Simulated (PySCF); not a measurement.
# C₄H₇N: a tour of settings, part 2 of 2

PySCF 2.14.0. Atoms count from 0. The steps go on from the part before.

### 5 Excited states and response: BHandHLYP/cc-pVTZ

What the job is given:

```
{"job": {"kind": "uv", "xc": "BHandHLYP", "basis": "cc-pVTZ", "nstates": 25, "ntriplets": 0, "tda": true, "scf": {"aux": "def2-universal-jkfit", "damp": 0.3}}, "charge": 0, "multiplicity": 1}
C      1.749864     0.612464     0.445998
C      1.295599    -0.008301    -0.638290
N      0.386937    -1.036177    -0.653605
C     -0.803494    -1.009021    -0.255394
C     -1.583842     0.166499     0.239390
H      2.569430     1.305818     0.391733
H      1.350077     0.401251     1.423535
H      1.740165     0.165785    -1.611329
H     -1.342385    -1.951844    -0.301842
H     -1.013786     1.085975     0.126631
H     -1.825678     0.023165     1.292221
H     -2.521689     0.243701    -0.308556
```

Method: TDA BHandHLYP/cc-pVTZ, vertical, gas phase, core orbitals frozen in the response.

The log of the run:

```text
damping 0.30 in the first 6 cycles
final grid: 93432 points
cycle   1  E = -211.2451847660  dE =  7.211e-01  |g| = 3.605e-01  |ddm| = 6.763e+00
cycle   2  E = -211.2735415725  dE = -2.836e-02  |g| = 1.897e-01  |ddm| = 7.496e-01
cycle   3  E = -211.2793353592  dE = -5.794e-03  |g| = 1.073e-01  |ddm| = 3.795e-01
cycle   4  E = -211.2809762011  dE = -1.641e-03  |g| = 7.169e-02  |ddm| = 2.155e-01
cycle   5  E = -211.2815585256  dE = -5.823e-04  |g| = 4.872e-02  |ddm| = 1.435e-01
cycle   6  E = -211.2810196553  dE =  5.389e-04  |g| = 7.114e-02  |ddm| = 1.398e-01
cycle   7  E = -211.2798125489  dE =  1.207e-03  |g| = 1.042e-01  |ddm| = 2.050e-01
cycle   8  E = -211.2820675718  dE = -2.255e-03  |g| = 2.834e-03  |ddm| = 1.220e-01
cycle   9  E = -211.2820695881  dE = -2.016e-06  |g| = 3.775e-04  |ddm| = 4.603e-03
cycle  10  E = -211.2820696410  dE = -5.289e-08  |g| = 9.660e-05  |ddm| = 9.205e-04
cycle  11  E = -211.2820696442  dE = -3.153e-09  |g| = 3.703e-05  |ddm| = 2.462e-04
cycle  12  E = -211.2820696446  dE = -4.255e-10  |g| = 9.429e-06  |ddm| = 8.112e-05
converged SCF energy = -211.2820696446

Static polarisability (au): isotropic 54.737, principal 39.186 51.909 73.115

Singlet excitations
state   eV       nm        f      main configurations
  1   4.8187    257.3   0.04935   H->L 0.75, H-1->L 0.09
  2   7.0020    177.1   0.10924   H->L+1 0.42, H->L+2 0.39
  3   7.0763    175.2   0.29124   H->L+2 0.35, H->L+1 0.19, H-1->L 0.17
  4   7.2304    171.5   0.10004   H-1->L 0.48, H->L+1 0.28
  5   7.6938    161.1   0.01417   H->L+4 0.55, H->L+3 0.21
  6   8.0087    154.8   0.01929   H-2->L 0.36, H-1->L+2 0.27, H->L+4 0.17
  7   8.0196    154.6   0.01790   H->L+3 0.57, H->L+4 0.13, H-2->L 0.10
  8   8.4871    146.1   0.05093   H->L+5 0.81
  9   8.7533    141.6   0.10890   H-1->L+1 0.42, H-2->L 0.18, H-1->L+2 0.14
 10   9.0567    136.9   0.07155   H->L+6 0.50, H-1->L+1 0.15, H->L+8 0.10
 11   9.0821    136.5   0.03684   H-1->L+1 0.32, H-1->L+2 0.18, H->L+7 0.15
 12   9.3062    133.2   0.01389   H->L+7 0.40, H-3->L 0.29, H->L+6 0.10
 13   9.4111    131.7   0.00413   H->L+8 0.72, H->L+6 0.12
 14   9.4687    130.9   0.18767   H->L+7 0.28, H-3->L 0.16, H-2->L+2 0.10
 15   9.5373    130.0   0.04295   H-4->L 0.31, H-2->L+2 0.23, H-3->L 0.14
 16   9.9000    125.2   0.00192   H-1->L+4 0.69
 17   9.9338    124.8   0.03390   H-1->L+3 0.52, H-2->L+1 0.17, H-4->L 0.10
 18  10.0458    123.4   0.05728   H-4->L 0.24, H-2->L+2 0.18, H-1->L+4 0.16
 19  10.1859    121.7   0.04090   H-2->L+1 0.60, H-2->L+2 0.18
 20  10.4988    118.1   0.09052   H-1->L+5 0.75, H-1->L+3 0.08
 21  10.6626    116.3   0.03666   H->L+9 0.53, H->L+10 0.12
 22  10.8771    114.0   0.03185   H-6->L 0.29, H-3->L+2 0.25
 23  10.9298    113.4   0.01747   H-2->L+4 0.54, H-2->L+3 0.17, H-1->L+6 0.09
 24  10.9526    113.2   0.00733   H-1->L+6 0.73, H-2->L+4 0.09
 25  11.0705    112.0   0.02421   H-1->L+7 0.67, H-2->L+3 0.15
```

It took 31 s on 1 thread of Intel Xeon Platinum 8488C, shared host; peak memory 0.79 GiB.

Key values: HOMO -7.44 eV, LUMO 0.76 eV; lowest singlet 4.82 eV.

### 6 Nuclear shieldings: PBE0/pcSseg-1

The job, as its differences from that of step 5:

```diff
@@ -1,2 +1,2 @@
-{"job": {"kind": "uv", "xc": "BHandHLYP", "basis": "cc-pVTZ", "nstates": 25, "ntriplets": 0, "tda": true, "scf": {"aux": "def2-universal-jkfit", "damp": 0.3}}, "charge": 0, "multiplicity": 1}
+{"job": {"kind": "nmr", "xc": "PBE0", "basis": "pcSseg-1", "pop": false, "scf": {"conv": 1e-06}}, "charge": 0, "multiplicity": 1}
 C      1.749864     0.612464     0.445998
```

With the program's defaults for keys left out, this is: GIAO PBE0/pcSseg-1 NMR shielding, non-relativistic, gas phase.

The log of the run:

```text
final grid: 93432 points
cycle   1  E = -211.0196301320  dE =  5.886e-01  |g| = 3.784e-01  |ddm| = 2.979e+00
cycle   2  E = -211.0035985444  dE =  1.603e-02  |g| = 4.732e-01  |ddm| = 7.120e-01
cycle   3  E = -211.0558944792  dE = -5.230e-02  |g| = 9.346e-02  |ddm| = 4.017e-01
cycle   4  E = -211.0576177706  dE = -1.723e-03  |g| = 3.408e-02  |ddm| = 7.678e-02
cycle   5  E = -211.0578339751  dE = -2.162e-04  |g| = 1.373e-02  |ddm| = 3.734e-02
cycle   6  E = -211.0578832683  dE = -4.929e-05  |g| = 2.993e-03  |ddm| = 1.410e-02
cycle   7  E = -211.0578853539  dE = -2.086e-06  |g| = 3.793e-04  |ddm| = 2.488e-03
cycle   8  E = -211.0578853849  dE = -3.107e-08  |g| = 1.468e-04  |ddm| = 4.416e-04
converged SCF energy = -211.0578853849

GIAO shielding tensors (ppm)
atom      isotropic    diamagn.    paramagn.     s11        s22        s33       span
  0 C       89.818     256.399    -166.581      9.171     96.324    163.960    154.790
  1 C       37.486     255.524    -218.038    -74.002     58.295    128.165    202.167
  2 N     -123.119     330.349    -453.468   -425.096   -136.845    192.583    617.678
  3 C       25.287     253.673    -228.385    -67.562     14.916    128.509    196.071
  4 C      167.912     252.621     -84.709    142.812    172.453    188.471     45.659
  5 H       27.363      30.069      -2.706     25.221     26.833     30.036      4.815
  6 H       27.574      32.989      -5.416     24.905     27.120     30.696      5.791
  7 H       24.444      30.393      -5.949     22.637     23.415     27.282      4.646
  8 H       24.035      30.034      -5.999     21.303     23.382     27.420      6.117
  9 H       28.866      32.212      -3.347     24.314     29.786     32.497      8.183
 10 H       30.060      30.414      -0.354     26.844     27.883     35.453      8.609
 11 H       30.101      29.498       0.603     27.256     27.670     35.376      8.120
```

It took 8.2 s on 1 thread of Intel Xeon Platinum 8488C, shared host; peak memory 0.58 GiB.

Key values: δ C3 161.6, C1 149.4, C0 97.1, C4 19.0, H8 7.68, H7 7.27 ppm.

### 7 Run by run: electronic excitations

Excitations and ground-state properties, with basis size and wall time:

```
              run  lowest singlet (eV)  brightest (eV)      f  gap (eV)  α (Å³)  μ (D)  functions  time
   PBE0/def2-SVPD                 4.43            6.61  0.192      5.90    8.68   1.87        156  16 s
BHandHLYP/cc-pVTZ                 4.82            7.08  0.291      8.20    8.11   1.87        248  31 s
```

### 8 Outcome

This closing draws on all 2 parts.

```
                                                                  quantity                                            value
                                    ¹³C shifts against TMS (PBE0/pcSseg-1)                     161.6, 149.4, 97.1, 19.0 ppm
    ¹H shifts against TMS (PBE0/pcSseg-1, means over atoms taken as alike)                 7.68, 7.27, 4.35, 4.14, 2.04 ppm
                                    ¹⁵N shifts against NH3 (PBE0/pcSseg-1)                                        390.8 ppm
potential on the surface of density 0.002 e/bohr³, 1st and 99th percentile                               -1.61 V and 0.90 V
                                           lowest singlet (PBE0/def2-SVPD)                      4.43 eV (280 nm), f = 0.042
                                  brightest single state of those computed                      state 4, 6.61 eV, f = 0.192
                                                            lowest triplet                                          3.44 eV
                                               range of the lowest singlet                                  4.43 to 4.82 eV
                                             property runs in this session  5, of which 0 failed and 1 gave unsound results
```

**Reading.** Single values in the summary come from the first sound run of each kind (PBE0/pcSseg-1; PBE0/def2-SVPD), which need not be the best level. At PBE0/pcSseg-1: Shielding is most anisotropic at N2 (span 618 ppm, paramagnetic term -453 ppm). By nearest atom (PBE0/pcSseg-1), the HOMO sits on N2 35 %; C0 28 % and the LUMO on C3 31 %; N2 24 %. The lowest singlet, at 4.43 eV, is HOMO→LUMO 0.89 and is weak; of the 6 states computed, the strongest absorption comes from state 4 at 6.61 eV. The lowest triplet lies 0.99 eV below the lowest singlet (triplets in Tamm-Dancoff, singlets in full TDDFT). At PBE0/def2-SVPD, states above −ε(HOMO) (6.44 eV) lie where TDDFT describes them poorly and they hang on the basis; the brightest is among them. The lowest singlet runs from 4.43 eV (PBE0/def2-SVPD) to 4.82 eV (BHandHLYP/cc-pVTZ), while the orbital gap spans 5.90 to 8.20 eV. Some runs use the Tamm-Dancoff approximation and others full TDDFT, which shifts states apart from functional and basis. The lowest state need not be the same one in every run. The runs solved for a few states only, so the brightest column depends on that window.
